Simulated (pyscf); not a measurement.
## Routes from H₂N–SiH₂• + hydrogen fluoride (HF)

Candidate steps break at most two bonds and form at most two. Each was searched with GFN2-xTB (tblite) first. Structures and frequencies: ωB97X-D3(BJ)/def2-SVP in PySCF. Energies: ωB97M-D3(BJ)/def2-TZVP, eV, from the separated reactants, doublet surface; ΔG‡ with ideal gas, 1 atm, RRHO with modes under 100 cm⁻¹ raised to 100, one conformer, R ln 2 for chiral ones without a mode under 150 cm⁻¹.

```csv
products,type,ΔE‡,ΔE,ΔG‡ 298 K,ΔG‡ 900 K,ν‡ (cm⁻¹)
F–SiH₂• + NH₃,four-centre exchange,0.19,-0.76,0.61,1.55,799i
H₂N–SiH₂–F + H•,atom transfer,0.69,-0.93,1.01,1.84,698i
H₂N–SiH•–F + H₂,four-centre exchange,0.99,-1.22,1.38,2.27,1140i
```

Row 1: On the reactant side the descent ends in a complex, 0.31 eV under the separated species and 0.52 eV under the saddle at ωB97X-D3(BJ)/def2-TZVP. On the product side the descent ends in a complex (not fully relaxed), 0.19 eV under the separated species and 1.12 eV under the saddle at ωB97X-D3(BJ)/def2-TZVP. 

Plain bond fissions and candidates not yet searched are not listed, and one of them may be faster. Each barrier is that of the saddle found; lower ones may exist.
